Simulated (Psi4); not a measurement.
# BSiH5 (boranylsilane) at B3LYP/aug-cc-pVDZ (sweep point 4), part 2 of 2

Psi4 1.11.

## 3. The doublet cation

Contents of calc.dat:

```
memory 1600 MB

molecule geom {
  1 2
  B     -0.043200    -1.189000     0.204300
  Si     0.089100     0.785300    -0.148500
  H     -1.126000    -1.690600     0.290100
  H      0.906400    -1.902500     0.335400
  H     -0.616000     1.093400    -1.427200
  H     -0.623600     1.516700     0.939600
  H      1.474500     1.318800    -0.239500
  symmetry c1
}

set basis aug-cc-pVDZ
set reference uks
set puream true
set scf_type pk
set dft_radial_points 50
set dft_spherical_points 194
set maxiter 150

e = energy('b3lyp')
print_variables()
```

Launch:

```bash
$ psi4 -n 1 calc.dat calc.out
```

calc.out:

```text
Psi4 1.11 release

   => Loading Basis Set <=

    Name: AUG-CC-PVDZ
    Role: ORBITAL
    Keyword: BASIS

         ---------------------------------------------------------
                                   SCF
                              UKS Reference
                        1 Threads,   1525 MiB Core
         ---------------------------------------------------------

  ==> Geometry <==

    Molecular point group: c1
    Full point group: C1

    Geometry (in Angstrom), charge = 1, multiplicity = 2:

       Center              X                  Y                   Z               Mass
    ------------   -----------------  -----------------  -----------------  -----------------
         B           -0.089367981854    -1.398393962865     0.249904798300    11.009305360000
         SI           0.042932018146     0.575906037135    -0.102895201700    27.976926534650
         H           -1.172167981854    -1.899993962865     0.335704798300     1.007825032230
         H            0.860232018146    -2.111893962865     0.381004798300     1.007825032230
         H           -0.662167981854     0.884006037135    -1.381595201700     1.007825032230
         H           -0.669767981854     1.307306037135     0.985204798300     1.007825032230
         H            1.428332018146     1.109406037135    -0.193895201700     1.007825032230

  Running in c1 symmetry.

  Rotational constants: A =      2.11955  B =      0.35826  C =      0.34276 [cm^-1]
  Rotational constants: A =  63542.50972  B =  10740.23288  C =  10275.70418 [MHz]
  Nuclear repulsion =   47.564448936710967

  Charge       = 1
  Multiplicity = 2
  Electrons    = 23
  Nalpha       = 12
  Nbeta        = 11

  ==> Algorithm <==

  SCF Algorithm Type is PK.
  DIIS enabled.
  MOM disabled.
  Fractional occupation disabled.
  Guess Type is SAD.
  Energy threshold   = 1.00e-06
  Density threshold  = 1.00e-06
  Integral threshold = 1.00e-12

  ==> Primary Basis <==

  Basis Set: AUG-CC-PVDZ
    Blend: AUG-CC-PVDZ
    Number of shells: 45
    Number of basis functions: 95
    Number of Cartesian functions: 99
    Spherical Harmonics?: true
    Max angular momentum: 2

  ==> DFT Potential <==

   => LibXC <=

    Version 7.1.2

   => Composite Functional: B3LYP <=

    B3LYP Hyb-GGA Exchange-Correlation Functional

    Deriv               =              1
    GGA                 =           TRUE
    Meta                =          FALSE

    Exchange Hybrid     =           TRUE
    MP2 Hybrid          =          FALSE

   => Exchange Functionals <=

    0.0800   Slater exchange
    0.7200         Becke 88

   => Exact (HF) Exchange <=

    0.2000               HF

   => Correlation Functionals <=

    0.1900   Vosko, Wilk & Nusair (VWN5_RPA)
    0.8100   Lee, Yang & Parr

   => LibXC Density Thresholds  <==

    XC_HYB_GGA_XC_B3LYP:  1.00E-15

   => Molecular Quadrature <=

    Radial Scheme          =       TREUTLER
    Pruning Scheme         =           NONE
    Nuclear Scheme         =       TREUTLER

    Blocking Scheme        =         OCTREE
    BS radius alpha        =              1
    Pruning alpha          =              1
    Radial Points          =             50
    Spherical Points       =            194
    Total Points           =          66911
    Total Blocks           =            580
    Max Points             =            256
    Max Functions          =             95
    Weights Tolerance      =       1.00E-15

  ==> Integral Setup <==

  Using in-core PK algorithm.
   Calculation information:
      Number of atoms:                   7
      Number of AO shells:              45
      Number of primitives:            113
      Number of atomic orbitals:        99
      Number of basis functions:        95

      Integral cutoff                 1.00e-12
      Number of threads:                 1

  Performing in-core PK
  Using 20798160 doubles for integral storage.
  We computed 536034 shell quartets total.
  Whereas there are 536130 unique shell quartets.

  ==> DiskJK: Disk-Based J/K Matrices <==

    J tasked:                  Yes
    K tasked:                  Yes
    wK tasked:                  No
    Memory [MiB]:              959
    Schwarz Cutoff:          1E-12

  Cached 100.0% of DFT collocation blocks in 0.180 [GiB].

  Minimum eigenvalue in the overlap matrix is 1.2555380955E-04.
  Reciprocal condition number of the overlap matrix is 1.3637337447E-05.
    Using symmetric orthogonalization.

  ==> Pre-Iterations <==

  SCF Guess: Superposition of Atomic Densities via on-the-fly atomic UHF (no occupation information).

   -------------------------
    Irrep   Nso     Nmo
   -------------------------
     A         95      95
   -------------------------
    Total      95      95
   -------------------------

  ==> Iterations <==

                        Total Energy        Delta E     RMS |[F,P]|

   @UKS iter SAD:  -316.66745166705670   -3.16667e+02   0.00000e+00
   @UKS iter   1:  -316.85914022060410   -1.91689e-01   2.48602e-03 ADIIS/DIIS
   @UKS iter   2:  -316.85627788824320    2.86233e-03   2.66588e-03 ADIIS/DIIS
   @UKS iter   3:  -316.91694932415595   -6.06714e-02   2.97858e-04 ADIIS/DIIS
   @UKS iter   4:  -316.91917909067843   -2.22977e-03   2.95528e-04 ADIIS/DIIS
   @UKS iter   5:  -316.92068847894774   -1.50939e-03   1.38793e-04 ADIIS/DIIS
   @UKS iter   6:  -316.92179241295440   -1.10393e-03   8.10008e-05 DIIS
   @UKS iter   7:  -316.92219248585144   -4.00073e-04   5.72135e-05 DIIS
   @UKS iter   8:  -316.92246713029431   -2.74644e-04   1.74666e-05 DIIS
   @UKS iter   9:  -316.92247473054533   -7.60025e-06   7.50713e-06 DIIS
   @UKS iter  10:  -316.92247723313835   -2.50259e-06   1.26743e-06 DIIS
   @UKS iter  11:  -316.92247726115846   -2.80201e-08   8.00000e-07 DIIS
  Energy and wave function converged.

  ==> Post-Iterations <==

   Electrons on quadrature grid:
      Nalpha   =   11.9999846683 ; deviation = -1.533e-05
      Nbeta    =   10.9999811509 ; deviation = -1.885e-05
      Ntotal   =   22.9999658192 ; deviation = -3.418e-05

   @Spin Contamination Metric:   2.517504764E-03
   @S^2 Expected:                7.500000000E-01
   @S^2 Observed:                7.525175048E-01
   @S   Expected:                5.000000000E-01
   @S   Observed:                5.000000000E-01

    Orbital Energies [Eh]
    ---------------------

    Alpha Occupied:

       1A    -66.411031     2A     -7.090711     3A     -5.557045
       4A     -3.921343     5A     -3.912905     6A     -3.912400
       7A     -0.847272     8A     -0.745758     9A     -0.636640
      10A     -0.604877    11A     -0.594598    12A     -0.577184

    Alpha Virtual:

      13A     -0.357182    14A     -0.192024    15A     -0.180086
      16A     -0.164553    17A     -0.163058    18A     -0.126059
      19A     -0.116609    20A     -0.108006    21A     -0.105985
      22A     -0.079305    23A     -0.077914    24A     -0.070387
      25A     -0.064729    26A     -0.061409    27A     -0.048632
      28A     -0.029801    29A     -0.023677    30A     -0.022314
      31A     -0.010610    32A      0.000515    33A      0.009055
      34A      0.013345    35A      0.031097    36A      0.054795
      37A      0.082680    38A      0.095749    39A      0.096033
      40A      0.098411    41A      0.123619    42A      0.130511
      43A      0.148322    44A      0.153693    45A      0.166576
      46A      0.180367    47A      0.198129    48A      0.210516
      49A      0.235480    50A      0.238689    51A      0.246517
      52A      0.249839    53A      0.261501    54A      0.270611
      55A      0.315516    56A      0.329753    57A      0.337525
      58A      0.357918    59A      0.358529    60A      0.363864
      61A      0.370673    62A      0.410257    63A      0.417122
      64A      0.456093    65A      0.464125    66A      0.544809
      67A      0.557417    68A      0.574644    69A      0.594670
      70A      0.655744    71A      0.703899    72A      0.712697
      73A      0.812360    74A      0.847697    75A      0.861176
      76A      0.944130    77A      0.952075    78A      1.048884
      79A      1.189568    80A      1.251330    81A      1.316910
      82A      1.419707    83A      1.428005    84A      1.531113
      85A      1.546309    86A      1.583890    87A      1.604880
      88A      1.670929    89A      1.684966    90A      1.689850
      91A      1.800156    92A      1.818121    93A      1.901320
      94A      2.030089    95A      2.081848

    Beta Occupied:

       1A    -66.409544     2A     -7.085179     3A     -5.555403
       4A     -3.915322     5A     -3.912208     6A     -3.911654
       7A     -0.811742     8A     -0.724182     9A     -0.624794
      10A     -0.584178    11A     -0.568402

    Beta Virtual:

      12A     -0.491683    13A     -0.345247    14A     -0.181522
      15A     -0.170164    16A     -0.159861    17A     -0.156466
      18A     -0.119381    19A     -0.112247    20A     -0.106501
      21A     -0.103305    22A     -0.078190    23A     -0.072182
      24A     -0.069072    25A     -0.060196    26A     -0.056595
      27A     -0.042861    28A     -0.027585    29A     -0.022879
      30A     -0.021687    31A     -0.008064    32A      0.001984
      33A      0.013749    34A      0.018020    35A      0.038817
      36A      0.058350    37A      0.086686    38A      0.097393
      39A      0.099588    40A      0.101820    41A      0.127517
      42A      0.131787    43A      0.150183    44A      0.155809
      45A      0.168590    46A      0.183140    47A      0.201333
      48A      0.213561    49A      0.236642    50A      0.243097
      51A      0.253023    52A      0.257125    53A      0.262894
      54A      0.277002    55A      0.320028    56A      0.334800
      57A      0.342974    58A      0.359752    59A      0.369337
      60A      0.369831    61A      0.376299    62A      0.417679
      63A      0.423224    64A      0.461335    65A      0.468084
      66A      0.550595    67A      0.575377    68A      0.579830
      69A      0.600115    70A      0.658239    71A      0.710847
      72A      0.733021    73A      0.824781    74A      0.859569
      75A      0.869247    76A      0.952144    77A      0.961586
      78A      1.060101    79A      1.201058    80A      1.260365
      81A      1.323869    82A      1.428021    83A      1.435382
      84A      1.538417    85A      1.556002    86A      1.594560
      87A      1.613635    88A      1.679974    89A      1.692633
      90A      1.697478    91A      1.808052    92A      1.825980
      93A      1.915057    94A      2.040983    95A      2.095799

    Final Occupation by Irrep:
              A
    DOCC [    11 ]
    SOCC [     1 ]
    NA   [    12 ]
    NB   [    11 ]

  @UKS Final Energy:  -316.92247726115846

   => Energetics <=

    Nuclear Repulsion Energy =             47.5644489367109671
    One-Electron Energy =                -524.7967443373626111
    Two-Electron Energy =                 181.6758209036128449
    DFT Exchange-Correlation Energy =     -21.3660027641196208
    Empirical Dispersion Energy =           0.0000000000000000
    VV10 Nonlocal Energy =                  0.0000000000000000
    Total Energy =                       -316.9224772611584626

  UHF NO Occupations:
  HONO-2 :   10  A 1.9996349
  HONO-1 :   11  A 1.9993260
  HONO-0 :   12  A 1.0000000
  LUNO+0 :   13  A 0.0006740
  LUNO+1 :   14  A 0.0003651
  LUNO+2 :   15  A 0.0000885
  LUNO+3 :   16  A 0.0000839

Computation Completed

Properties will be evaluated at   0.000000,   0.000000,   0.000000 [a0]

Properties computed using the SCF density matrix

 Multipole Moments:

 ------------------------------------------------------------------------------------
     Multipole            Electronic (a.u.)      Nuclear  (a.u.)        Total (a.u.)
 ------------------------------------------------------------------------------------

 L = 1.  Multiply by 2.5417464519 to convert [e a0] to [Debye]
 Dipole X            :          0.0357130           -0.1158999           -0.0801868
 Dipole Y            :         -1.3508381            0.6794414           -0.6713968
 Dipole Z            :          0.2419433           -0.1220477            0.1198956
 Magnitude           :                                                    0.6867157

 ------------------------------------------------------------------------------------

	total time  =          7 seconds =       0.12 minutes

  Variable Map:
  ----------------------------------------------------------------------------
  "CURRENT ENERGY"              =>    -316.922477261158
  "CURRENT REFERENCE ENERGY"    =>    -316.922477261158
  "DD SOLVATION ENERGY"         =>       0.000000000000
  "DFT FUNCTIONAL TOTAL ENERGY" =>    -316.922477261158
  "DFT TOTAL ENERGY"            =>    -316.922477261158
  "DFT VV10 ENERGY"             =>       0.000000000000
  "DFT XC ENERGY"               =>     -21.366002764120
  "GRID ELECTRONS ALPHA"        =>      11.999984668285
  "GRID ELECTRONS BETA"         =>      10.999981150898
  "GRID ELECTRONS TOTAL"        =>      22.999965819183
  "NUCLEAR REPULSION ENERGY"    =>      47.564448936711
  "ONE-ELECTRON ENERGY"         =>    -524.796744337363
  "PCM POLARIZATION ENERGY"     =>       0.000000000000
  "PE ENERGY"                   =>       0.000000000000
  "SCF ITERATION ENERGY"        =>    -316.922477261158
  "SCF ITERATIONS"              =>      11.000000000000
  "SCF TOTAL ENERGY"            =>    -316.922477261158
  "TWO-ELECTRON ENERGY"         =>     181.675820903613
  "XC GRID RADIAL POINTS"       =>      50.000000000000
  "XC GRID SPHERICAL POINTS"    =>     194.000000000000
  "XC GRID TOTAL POINTS"        =>   66911.000000000000

  Array Variable Map:
  ----------------------------------------------------------------------------
  "CURRENT DIPOLE"              =>      -0.080186818092 ... 0.119895604146 1 by 3
  "SCF DIPOLE"                  =>      -0.080186818092 ... 0.119895604146 1 by 3
  "SCF TOTAL ENERGIES"          =>    -316.667451667057 ... -316.922477261158 1 by 12

    Psi4 run time: 0:00:06.63
```

It took 7.8 s on 1 thread of Intel Xeon Platinum 8559C (Emerald Rapids), shared host; peak memory 0.63 GiB.

## 4. Results

This closing draws on all 2 parts.

At B3LYP/aug-cc-pVDZ (sweep point 4):

```
                                          quantity          value
                       singlet BSiH5: total energy  -317.32066 Eh
                      singlet BSiH5: dipole moment         0.34 D
                        singlet BSiH5: HOMO energy       -8.28 eV
                        singlet BSiH5: LUMO energy       -2.68 eV
                      singlet BSiH5: HOMO–LUMO gap        5.60 eV
                      doublet cation: total energy  -316.92248 Eh
doublet cation: HOMO energy (highest over α and β)      -15.47 eV
 doublet cation: LUMO energy (lowest over α and β)      -13.38 eV
                              doublet cation: ⟨S²⟩          0.753
vertical ionisation energy (to the doublet cation)      10.835 eV
```

What this shows: Removing an electron at fixed nuclei costs 10.84 eV (250 kcal/mol). The negative HOMO energy of the first species, 8.28 eV, lies 2.56 eV below that difference.
